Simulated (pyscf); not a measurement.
Substitution at N: H₂N–NH₂ (SMILES NN) + SiH₃• (SMILES [SiH3]) -> H₂N–SiH₃ (SMILES N[SiH3]) + NH₂• (SMILES [NH2])

Gas phase, doublet surface, charge 0. Bonds broken: N1–N2. Bonds formed: N1–Si7. PySCF, gas phase, ωB97X-D3(BJ)/def2-SVP geometries. Correlated levels are frozen-core, on RHF or UHF. ΔMP2 is the change of the MP2 total energy from the triple- to the quadruple-zeta basis.

Transition state (Å):

```xyz
10

N     -1.5466    -0.1559    -0.3402
N     -2.1606     0.1059     1.2383
H     -1.8470    -1.1225    -0.4977
H     -2.2055     0.4034    -0.8902
H     -1.4784    -0.4434     1.7739
H     -1.8331     1.0677     1.3853
Si     0.2418     0.0625    -1.1245
H      1.0458    -0.0786    -2.4077
H      0.3946     1.4976    -0.7250
H      0.9378    -0.8149    -0.1304
```

One imaginary mode, 1065i cm⁻¹; descent along it reached the two sides named, in the forms told below.

```tsv
bond	change	reactant side (Å)	saddle	product side
N1–N2	breaks	1.441	1.714	2.8
N1–Si7	forms	2.395	1.965	1.737
```

Electronic energies relative to the separated reactants (eV):

```
level                             barrier  reaction energy  reverse barrier
--------------------------------  -------  ---------------  ---------------
ωB97X-D3(BJ)/def2-TZVP               0.30            -1.49             1.79
PBE/def2-TZVP                       -0.11            -1.15             1.05
r²SCAN/def2-TZVP                    -0.06            -1.45             1.39
B3LYP-D3(BJ)/def2-TZVP               0.07            -1.44             1.51
PBE0-D3(BJ)/def2-TZVP                0.14            -1.31             1.45
M06-2X/def2-TZVP                     0.35            -1.36             1.71
ωB97M-D3(BJ)/def2-TZVP               0.27            -1.47             1.74
HF/def2-TZVP                         1.11            -1.94             3.05
MP2/def2-QZVPP                       0.47            -1.44             1.92
CCSD/def2-TZVPP                      0.40            -1.55             1.95
CCSD(T)/def2-TZVPP                   0.24            -1.50             1.74
CCSD(T)/def2-TZVPP + ΔMP2(QZVPP)     0.23            -1.50             1.74
```

With CCSD(T)/def2-TZVPP + ΔMP2(QZVPP) energies and thermal terms (ideal gas, 1 atm, RRHO with modes under 100 cm⁻¹ raised to 100, one conformer, R ln 2 for chiral ones without a mode under 150 cm⁻¹), in eV:

```tsv
T (K)	ΔH‡	ΔG‡	ΔH	ΔG
298	0.23	0.68	-1.63	-1.65
600	0.25	1.12	-1.60	-1.68
900	0.28	1.55	-1.57	-1.73
1200	0.31	1.97	-1.56	-1.79
```

On the reactant side the descent ends in a complex, 0.20 eV under the separated species and 0.50 eV under the saddle at ωB97X-D3(BJ)/def2-TZVP. At PBE, r²SCAN the saddle lies under the separated reactants, which points to a path from their complex (located at ωB97X-D3(BJ) alone). This is the saddle that the search found; another between the same sides may lie lower. The angle at the attacked N is 133°. The CCSD(T) − MP2 part came from the unnamed code, without density fitting, on the same reference. A UHF reference is spin-contaminated (<S²> up to 0.88), which harms MP2 most.
